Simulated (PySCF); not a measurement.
Order these species by their calculated properties.

All species are isolated and taken at one optimised geometry, non-relativistic unless stated. Electronic properties by PySCF.

The conformers computed, where there is a choice (atom-mapped SMILES and torsion angles):
- `[CH3:1][CH2:2][c:3]1[c:4]([CH3:5])[n:6][n:7]([SiH3:8])[c:9]1[CH3:10]`: C1–C2–C3–C4 92°
- `[CH3:1][O:2][c:3]1[cH:4][n:5][n:6]([CH2:7][C:8]([F:9])([F:10])[F:11])[n:12]1`: C1–O2–C3–C4 180°, N5–N6–C7–C8 91°, N6–C7–C8–F9 -61°
- `[CH3:1][CH2:2][CH2:3][n:4]1[n:5][c:6]([SiH3:7])[cH:8][c:9]1[CH3:10]`: C1–C2–C3–N4 66°, C2–C3–N4–N5 69°
- `[CH2:1]=[CH:2][P:3](=[O:4])([CH:5]=[CH2:6])[c:7]1[cH:8][cH:9][s:10][cH:11]1`: C1–C2–P3–O4 -1°, C2–P3–C5–C6 -125°, C2–P3–C7–C8 -56°
- `[F:1][CH:2]([F:3])[C:4]1=[CH:5][SiH2:6][C:7]1([SiH3:8])[SiH3:9]`: F1–C2–C4–C5 -121°
- `[CH3:1][C:2]#[C:3][CH2:4][Si@@:5]1([NH2:6])[CH2:7][CH2:8][N:9]1[CH3:10]`: C3–C4–Si5–N6 67°, H–N6–Si5–C4 -178°, H–N6–Si5–C4 -31°
- `[CH2:1]=[C:2]1[CH2:3][C@@H:4]([C@@H:5]([CH3:6])[OH:7])[C:8]1=[CH2:9]`: C3–C4–C5–C6 176°, H–O7–C5–C4 -64°
- `[CH2:1]=[CH:2][C:3]#[C:4][Si@H:5]([OH:6])[O:7][SiH3:8]`: C4–Si5–O7–Si8 -57°, H–O6–Si5–C4 -70°

The conformers of `C=C[C@](C)(N)C[SiH2]CC#N` aren't listed.

(1) Rank by smallest rotational constant, highest first (GFN2-xTB).
A. `COC1=NN(CC(F)(F)F)N=C1`
B. `CCC1=C(C)N([SiH3])N=C1C`
C. `C#CC#C`
D. `C#CC#Cc1ccc(C)cc1F`

(2) Give the two extremes of that set in cm⁻¹.

(3) Rank by HOMO–LUMO gap, lowest first (PBE0/pcSseg-1 at GFN2-xTB geometries).
A. `CCCn1nc([SiH3])cc1C`
B. `C=CP(=O)(C=C)c1ccsc1`
C. `CCC1=C(C)N([SiH3])N=C1C`
D. `C#CC#Cc1ccc(C)cc1F`

(4) Rank by HOMO energy, highest first (PBE0/pcSseg-1 at GFN2-xTB geometries).
A. `C=C[C@](C)(N)C[SiH2]CC#N`
B. `C=C1C[C@@H]([C@@H](C)O)C1=C`
C. `c1(c(CC)c(C)n(n1)[SiH3])C`
D. `FC(F)C1=C[SiH2]C1([SiH3])[SiH3]`
E. `F[C@H]1CSC(=S)S1`
F. `CC#CC[Si@@]1(N)CCN1C`
G. `c1(OC)nn(nc1)CC(F)(F)F`

(5) Rank by dipole moment, highest first (PBE0/pcSseg-1 at GFN2-xTB geometries).
A. `C=CC#C[Si@H](O)O[SiH3]`
B. `C#CC#Cc1ccc(C)cc1F`
C. `FC(F)C1=C[SiH2]C1([SiH3])[SiH3]`
D. `CCc1c(C)nn([SiH3])c1C`
E. `C=C1C[C@@H]([C@@H](C)O)C1=C`

Answers

(1) C (4.448 GHz), B (0.605 GHz), A (0.472 GHz), D (0.374 GHz).

(2) `C#CC#Cc1ccc(C)cc1F`: 0.0125 cm⁻¹; `C#CC#C`: 0.1484 cm⁻¹.

(3) D (5.02 eV), B (6.36 eV), C (6.95 eV), A (7.24 eV).

(4) F (-5.88 eV), C (-6.48 eV), B (-6.63 eV), E (-6.76 eV), G (-7.05 eV), A (-7.44 eV), D (-7.55 eV).

(5) B (2.76 D), C (2.45 D), A (2.26 D), D (2.04 D), E (1.44 D).

Cost: 12 timed runs behind this (PBE0/pcSseg-1 NMR shielding; inputs of 6 to 24 atoms) took 3.2 s to 3.2 min of wall time each (median 62 s), on one thread of various Arm Neoverse and Intel Xeon processors (where recorded). Some hosts were shared, so the times are rough.
